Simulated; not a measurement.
We consider antifluorite Na2Se, described by revPBE (PAW).

Run with plane-wave cutoff 520 eV, 8×8×8 k mesh, Fermi–Dirac smearing 0.01 eV, scalar-relativistic PAW data made under PBE.

The direct gap at Γ against volume; x = 100 ln(V/28.001 Å³). One gap is withheld.

```csv
V (Å³/atom),x,gap (eV)
26.321,-6.19,?
26.881,-4.08,2.180
27.441,-2.02,2.125
28.001,0.00,2.073
28.561,1.98,2.023
29.121,3.92,1.975
29.681,5.83,1.929
```

Problem. Fit a straight line to the rows shown, give the volume deformation potential and predict the withheld gap.

Solution. Means of the 6 rows: x̄ = 0.938, ȳ = 2.0508 eV. Σ(x − x̄)(y − ȳ) = -1.7395 and Σ(x − x̄)² = 68.720, so the slope is -0.0253 eV per unit of x, and dE_g/d ln V = -2.5 eV. At x = -6.19: 2.0508 + (-0.0253) × (-6.19 − (0.938)) = 2.231 eV. The run gives 2.237 eV, 0.006 eV above the line, as the curve bends the same way over all rows.

Spin–orbit coupling is not included.

Note: the volume lies 6 % above that of the published cell.
